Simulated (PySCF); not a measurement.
# Mayer bond orders and bond lengths

Compound: benzyl fluoride, C7H7F.
Numbering: `[F:1][CH2:2][c:3]1[cH:4][cH:5][cH:6][cH:7][cH:8]1` (hydrogens: H9, H10 on C2; H11 on C4; H12 on C5; H13 on C6; H14 on C7; H15 on C8)

Cartesian coordinates in Å at the PBE0-D3(BJ)/def2-SVP level; atoms count from 1:
```xyz
15
C7H7F angstrom
F      2.6917   -1.1481    0.4719
C      2.1988    0.1157    0.2873
C      0.7087    0.1087    0.0910
C      0.0242    1.3114   -0.1141
C     -1.3557    1.3135   -0.2969
C     -2.0676    0.1132   -0.2766
C     -1.3890   -1.0857   -0.0725
C     -0.0062   -1.0889    0.1107
H      2.6978    0.5601   -0.5924
H      2.4651    0.7267    1.1682
H      0.5749    2.2570   -0.1312
H     -1.8805    2.2585   -0.4562
H     -3.1505    0.1152   -0.4202
H     -1.9388   -2.0299   -0.0554
H      0.5329   -2.0237    0.2711
```

Bond orders from the PBE0/pcSseg-1 density (PySCF). Geometry: PBE0-D3(BJ)/def2-SVP, one conformer, isolated molecule.

Question: How far do the computed orders between heavy atoms stray from the drawn ones?

Answer: The largest departure is 0.123, at C3–C4 (drawn aromatic, 1.377), counting aromatic bonds as 1.5. The bonds drawn aromatic range from 1.38 to 1.45.

Question: Give the Mayer order of every bond, beside its length.

Answer: 
```
  bond  drawn as  length (Å)  Mayer order
 F1–C2    single       1.369        0.901
 C2–C3    single       1.503        1.010
 C3–C4  aromatic       1.399        1.377
 C4–C5  aromatic       1.392        1.453
 C5–C6  aromatic       1.396        1.422
 C6–C7  aromatic       1.393        1.440
 C7–C8  aromatic       1.395        1.419
 C8–C3  aromatic       1.395        1.420
 C2–H9    single       1.105        0.943
C2–H10    single       1.105        0.943
C4–H11    single       1.094        0.976
C5–H12    single       1.093        0.963
C6–H13    single       1.092        0.968
C7–H14    single       1.093        0.964
C8–H15    single       1.091        0.966
```

Bonds between the same two heavy elements. C–C: lowest C2–C3 (1.010, 1.503 Å), highest C4–C5 (1.453, 1.392 Å).

Question: Sum the orders of all bonds at each heavy atom with more than one neighbour and set the sums beside the valence in the SMILES.

Answer: C2 3.797 (drawn 4), C3 3.807 (drawn 4), C4 3.806 (drawn 4), C5 3.838 (drawn 4), C6 3.830 (drawn 4), C7 3.823 (drawn 4), C8 3.805 (drawn 4). Orders between atoms that aren't bonded are not in these sums.

The Mayer order sums products of elements of PS (density times overlap matrix) between the two atoms' basis functions, so it depends on the basis set.

The PBE0/pcSseg-1 NMR shielding run behind this (15 atoms in its input) needed 20 s (wall time) on one thread (processor not recorded).
